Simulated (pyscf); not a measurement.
**Multi-bond step: O=SiH–O–SiH₃ (SMILES O=[SiH]O[SiH3]) + H₂ (SMILES [H][H]) → HO–SiH₂–O–SiH₃ (SMILES O[SiH2]O[SiH3])**

Gas phase, singlet surface, charge 0. Bonds broken: H3–H7, O5–Si6. Bonds formed: O1–Si6, Si2–H3, O5–H7. Optimised with ωB97X-D3(BJ)/def2-SVP in PySCF.

Transition state (Å):

```xyz
10

O     -0.6690    -0.1336     1.7457
Si    -1.4076    -0.8728     0.6265
H     -0.6090    -2.1512    -0.1453
H     -2.7937    -1.3853     0.6146
O     -1.0828    -0.2371    -1.0113
Si    -0.1322     1.1802    -1.2350
H     -0.6330    -1.3947    -0.8752
H     -0.1383     1.4292    -2.6990
H      1.2484     0.9208    -0.7597
H     -0.7889     2.2878    -0.5042
```

One imaginary mode, 1513i cm⁻¹; descent along it reached the two sides named.

| bond | change | reactant side (Å) | saddle | product side |
|---|---|---|---|---|
| H3–H7 | breaks | 0.762 | 1.052 | 2.7 |
| O5–Si6 | breaks | 1.686 | 1.721 | 3.3 |
| O1–Si6 | forms | 3.7 | 3.3 | 1.666 |
| Si2–H3 | forms | 2.7 | 1.693 | 1.491 |
| O5–H7 | forms | 2.9 | 1.249 | 0.961 |

Electronic energies relative to the separated reactants (kcal/mol):

| level | barrier | reaction energy | reverse barrier |
|---|---|---|---|
| ωB97X-D3(BJ)/def2-TZVP | 35.2 | -46.1 | 81.2 |
| PBE/def2-TZVP | 30.1 | -40.0 | 70.0 |
| r²SCAN/def2-TZVP | 31.9 | -43.5 | 75.4 |
| B3LYP-D3(BJ)/def2-TZVP | 35.9 | -42.5 | 78.4 |
| PBE0-D3(BJ)/def2-TZVP | 31.0 | -47.0 | 78.0 |
| M06-2X/def2-TZVP | 36.3 | -46.4 | 82.8 |
| ωB97M-D3(BJ)/def2-TZVP | 35.2 | -44.8 | 80.1 |
| HF/def2-TZVP | 49.1 | -52.6 | 101.6 |

With ωB97M-D3(BJ)/def2-TZVP energies and thermal terms (ideal gas, 1 atm, RRHO with modes under 100 cm⁻¹ raised to 100, one conformer, R ln 2 for chiral ones without a mode under 150 cm⁻¹), in kcal/mol:

| T (K) | ΔH‡ | ΔG‡ | ΔH | ΔG |
|---|---|---|---|---|
| 298 | 36.4 | 45.6 | -40.3 | -31.9 |
| 600 | 35.3 | 55.4 | -40.8 | -23.2 |
| 900 | 35.0 | 65.6 | -40.6 | -14.5 |
| 1200 | 35.1 | 75.7 | -40.2 | -5.8 |

At the saddle there is also a short H–Si contact that neither side keeps. This saddle turned up in a search for another step; its sides and bond changes are read from the two ends of the descent. One saddle was located; it need not be the lowest between these sides.
